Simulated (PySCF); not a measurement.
Compound: ZnS (singlet state).
SMILES: `[S]=[Zn]`

The closed-shell ground state was solved at several levels (PySCF, density fitting, gas phase, non-relativistic). Isolated species at its PBE0-D3(BJ)/def2-TZVP geometry, gas phase.

```
                level  basis functions  total energy (Eh)  HOMO (eV)  LUMO (eV)  gap (eV)  dipole (D)
  wB97X-D/aug-cc-pVTZ              143         -2177.6567      -8.37      -2.63      5.74        5.74
CAM-B3LYP/aug-cc-pVTZ              143         -2177.7300      -7.82      -3.33      4.49        5.66
     PBE0/aug-cc-pVTZ              143         -2177.2217      -6.51      -4.16      2.35        5.70
```

(1) What might PBE0/pcSseg-2 (116 basis functions) give for the same quantities?

(2) Over all these levels, which gives the widest orbital gap and which the narrowest?

(3) How far do the dipole and the HOMO energy spread over the levels?

Results:

(1) Total energy -2177.2146 Eh, HOMO -6.38 eV, LUMO -4.00 eV, gap 2.38 eV, dipole 6.10 D.

(2) wB97X-D/aug-cc-pVTZ (range-separated hybrid) has the widest, 5.74 eV, and PBE0/aug-cc-pVTZ (global hybrid, 25 % exact exchange) the narrowest, 2.35 eV. The two share the basis. From the narrowest to the widest the HOMO moves by -1.86 eV and the LUMO by +1.53 eV.

(3) The dipole runs from 5.66 to 6.10 D (mean 5.80 D) and the HOMO from -8.37 to -6.38 eV.

wB97X-D is run here without its empirical dispersion term; that term would change no orbital, density or response property at a fixed geometry.

Wall time of the runs with 2 atoms in the input: TDDFT CAM-B3LYP/aug-cc-pVTZ, 2.9 s; TDDFT PBE0/aug-cc-pVTZ, 2.9 s; PBE0/pcSseg-2 NMR shielding, 3 s; TDDFT wB97X-D/aug-cc-pVTZ, 7.1 s. They ran on one thread of AMD EPYC 9R45. The times give a sense of scale, and aren't a controlled comparison. The hosts were shared with other jobs.
